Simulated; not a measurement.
```xyz
9

O    -2.075   -0.040   -0.417
S    -0.703    0.301   -0.660
O    -0.300    1.057   -1.810
C     0.462   -0.828   -0.063
C     0.273    0.513    0.752
H     0.087   -1.731    0.405
H     1.389   -0.926   -0.616
H     1.084    1.229    0.694
H    -0.217    0.424    1.714
```

Charge 0, multiplicity 1.

(1) List the r2SCAN/def2-TZVPP orbital energies in eV. (An estimate is asked.)

Answers

(1) The program gave: Occupied: -2414.09, -515.92, -515.92, -274.66, -274.65, -217.80, -161.86, -161.83, -161.83, -29.55, -26.81, -23.16, -17.25, -15.75, -13.49, -13.00, -12.19, -11.28, -10.78, -10.36, -8.52, -8.38, -7.95, -6.98. Lowest empty: -0.17, 0.39, 0.90, 1.27, 1.55, 2.21, 3.69, 3.73.
